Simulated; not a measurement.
**Cohesive energy of rock-salt SrSe at several levels of theory**

No measured value is used here.

| level (code) | value (eV/atom) | cell (Å³/atom) |
|---|---|---|
| LDA | 4.83 | 28.68 |
| BLYP | ___ | 32.63 |
| PBE | 4.19 | 31.18 |
| RPBE | 3.88 | 32.49 |
| PBEsol-D3(BJ) | 4.83 | 28.54 |
| rVV10 | 4.45 | 31.11 |
| r²SCAN-D4 | ___ | 30.59 |
| LC-ωPBE | ___ | 30.44 |
| PBE0 | 4.25 | 30.80 |
| r²SCAN0 | 4.46 | 30.70 |
| Hartree–Fock | 3.35 | 33.90 |

Fill in the missing entries.


- BLYP, value (eV/atom): 3.79
- r²SCAN-D4, value (eV/atom): 4.62
- LC-ωPBE, value (eV/atom): 4.40

Free atoms are spin-polarised, in the lowest state found; at levels without +SOC their spin–orbit coupling is left out.  Hartree–Fock: the cell is over a tenth larger than the published one: the level's own overestimate, as it leaves out electron correlation. Each level is taken at its own relaxed cell. Cutoffs and k meshes differ between the levels. The program's density-functional and Hartree–Fock values are scalar-relativistic unless marked +SOC, with PAW data made under PBE.
